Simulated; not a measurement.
Input file:

```yaml
crystal:
  periodic: [false, false, false]
  atoms:
    - {symbol: H, position_ang: [-2.083151, 0.049803, 0.000000]}
    - {symbol: H, position_ang: [-0.832151, 0.049803, 0.000000]}
    - {symbol: O, position_ang: [0.157849, 0.049803, 0.000000]}
    - {symbol: H, position_ang: [0.409708, -0.890147, 0.000000]}
basis:
  gaussian: {orbitals: STO-3G}
magnetization: {spin_polarized: false, initial_magnetization: 2}
hamiltonian: {xc: hf}
output: {orbitals: {seedname: orbitals}}
```

```sh
$ dft run in.yaml --threads 1 --pin off --events-out ev --progress --plain --max-ram 2393MiB
```

Q: What does the program do with this input?

A: Refused. The input was made wrong on purpose (multiplicity of wrong parity), so the run isn't a sound calculation of what was asked.
```
Error: a molecule whose nuclei and cores have a total charge of 11 cannot have a net charge of 0 together with 2 unpaired electrons
```

Run time: the run behind this (4 atoms in its input) lasted 0.03 s of wall time on one thread of Arm Neoverse V1. The host was shared, and the program was a development build.
